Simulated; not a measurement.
Input file for the program: R-B3LYP/def2-TZVPPD on CH7NO (a complex), monomers drawn apart or pushed together. Files ending in .json are basis or fitting sets from the Basis Set Exchange.

Input:
```yaml
crystal:
  periodic: [false, false, false]
  atoms:
    - {symbol: O, position_ang: [0.03629895, 0.48707082, 0.46075964]}
    - {symbol: H, position_ang: [-0.30128015, 0.52749047, 1.38019827]}
    - {symbol: H, position_ang: [-0.52079858, -0.15249446, 0.00807339]}
    - {symbol: C, position_ang: [0.29496373, -0.54505612, 5.34474601]}
    - {symbol: N, position_ang: [-0.63986269, 0.44209851, 4.79321356]}
    - {symbol: H, position_ang: [1.27864019, -0.38520713, 4.90384786]}
    - {symbol: H, position_ang: [-0.03186974, -1.54472875, 5.05743569]}
    - {symbol: H, position_ang: [0.39181743, -0.51458380, 6.43586615]}
    - {symbol: H, position_ang: [-0.35996234, 1.38342940, 5.04358514]}
    - {symbol: H, position_ang: [-1.57431920, 0.30344651, 5.15896689]}
basis:
  gaussian:
    orbitals: def2-TZVPPD.json
hamiltonian:
  xc: {name: B3LYP}
scf: {lower_state_search: off}
```

The head of its log:

```
WARN dft: RAYON_NUM_THREADS=1 ignored (pool sized by the plan → 1); use --threads N
Functional definition: B3LYP
these checks for a lower state are left out or cut short: stability, starts, cluster_reference, orbital_swaps, neighbouring_geometries, increment
integrals: 0.09 GiB planned
950 factors; their error is unknown
mean field: 1.01 GiB planned
mean field evaluation 1: about -4678.2872 eV, gradient 8.2e1 eV
mean field evaluation 2: about -4655.4192 eV, gradient 1.3e2 eV
```

Q: Give the final energy of this run.

A: -172.3775 hartree.
